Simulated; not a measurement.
A nudged elastic band was laid between two geometries of CH4BO (7 atoms, charge 0, multiplicity 2).

These are results of UKS PBE-D4/def2-mTZVP, not measurements.

```json
{
 "movable images": "5",
 "climbing image": "yes",
 "spring": "5.0 eV/Å²",
 "optimiser": "quadratic models (default)",
 "start path": "IDPP",
 "force threshold": "0.05 eV/Å",
 "iteration limit": "60",
 "end points": "relaxed"
}
```

Image 0:

```xyz
7
Properties=species:S:1:pos:R:3
B -1.321 -0.258 -0.388
C 0.120 0.063 0.034
O 0.950 -1.068 0.329
H -2.170 0.539 -0.675
H 0.550 0.693 -0.783
H 0.041 0.761 0.903
H 1.830 -0.730 0.580
```

Image 6:

```xyz
7
Properties=species:S:1:pos:R:3
B -1.271 0.495 -0.400
C 0.185 0.284 0.046
O 0.577 -1.094 0.217
H -2.164 -0.263 -0.646
H 0.831 0.808 -0.696
H 0.328 0.872 0.982
H 1.513 -1.102 0.497
```

Problem. What changes between the two ends?

Solution. No bond is made or broken. The dihedral H4–B1–C2–O3 changes from -180 to 0° by way of a nearly straight angle H4–B1–C2 (up to 176°), not by a turn about the bond.

Problem. What energy profile does the band end with?

Solution. The run converged. The highest image is number 3 of 0 to 6, 6.4 kcal/mol above the first end and 6.1 kcal/mol above the last; the last end lies 0.3 kcal/mol above the first. A vibrational analysis at the climbing image gives one clearly imaginary mode, 667i cm⁻¹: a first-order saddle point.

```
image  path coordinate (Å)  energy (kcal/mol)  angle H4–B1–C2 (°)
    0                 0.00                0.0                 126
    1                 0.25                0.9                 136
    2                 0.50                3.8                 153
    3                 0.75                6.4                 176
    4                 1.01                3.8                 159
    5                 1.28                1.1                 143
    6                 1.55                0.3                 133
```

Problem. What is the geometry of the highest image?

Solution. 
```xyz
7
Properties=species:S:1:pos:R:3
B -1.268 0.174 -0.389
C 0.180 0.165 0.048
O 0.774 -1.140 0.277
H -2.394 0.256 -0.732
H 0.756 0.734 -0.719
H 0.250 0.799 0.964
H 1.702 -0.988 0.551
```

Problem. What are the harmonic wavenumbers there?

Solution. 667i, 289, 313, 397, 831, 867, 1033, 1089, 1154, 1343, 1368, 2772, 2836, 2850, 3621 cm⁻¹.

Time of the run: 60 s on 1 thread of AMD EPYC 7R43 64-Core Processor (Zen 3), with other jobs on the host, peak memory 0.16 GiB.
